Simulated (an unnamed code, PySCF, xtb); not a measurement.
Homolysis of single bonds, series formyl-X. All species are isolated molecules in the gas phase. One relaxed conformer stands for each flexible species; it need not be the lowest. Strings in code marks are SMILES. Quantity: homolytic bond dissociation enthalpy at 298 K (no spin–orbit term). Enthalpy corrections at 298 K come from GFN2-xTB frequencies (xtb). Level 1: PBE-D3(BJ)/def2-TZVP // PBE0-D3(BJ)/def2-TZVP (PySCF). Level 2: frozen-core CCSD(T)/cc-pVTZ // PBE0-D3(BJ)/def2-TZVP (unnamed code).

```tsv
case	level 1 (kcal/mol)	level 2 (kcal/mol)
C–C bond of `O=CC=O` (O–C–C–O torsion 180°), giving `[CH]=O` and `[CH]=O`	69.8	70.6
C–S bond of `CSC=O` (C–S–C–O torsion 0°), giving `O=C[S]` and `[CH3]`	79.7	75.3
S–C bond of `CSC=O` (C–S–C–O torsion 0°), giving `C[S]` and `[CH]=O`	79.7	withheld
C–C bond of `CCC=O` (C–C–C–O torsion 126°), giving `[CH2]C=O` (H–C–C–O torsion 180°) and `[CH3]`	80.4	80.9
C–C bond of `CCC=O` (C–C–C–O torsion 126°), giving `[CH2]C` and `[CH]=O`	81.1	81.5
C–C bond of `CC=O`, giving `[CH3]` and `[CH]=O`	84.9	83.0
C–N bond of `CN(C)C=O` (C–N–C–O torsion 0°), giving `C[N]C=O` (C–N–C–O torsion 35°) and `[CH3]`	90.8	90.6
O–C bond of `COC=O` (C–O–C–O torsion 0°), giving `C[O]` and `[CH]=O`	98.0	98.7
```

Fit level 2 = a + b·x to the 7 complete rows by least squares, with x = level 1 in kcal/mol. Give a, b and the rms residual, and predict the withheld value.

Means of the 7 rows: x̄ = 83.529, ȳ = 82.943 kcal/mol. Σ(x − x̄)² = 482.99 and Σ(x − x̄)(y − ȳ) = 492.39, so b = 1.019 and a = ȳ − b·x̄ = -2.17 kcal/mol. The rms residual is 1.77 kcal/mol. At x = 79.7 the line gives 79.0 kcal/mol. The run for S–C bond of `CSC=O` (C–S–C–O torsion 0°), giving `C[S]` and `[CH]=O` gave 72.9 kcal/mol, so the line is off by 6.1 kcal/mol, more than twice the rms residual.

Codes: unnamed code, PySCF, xtb.
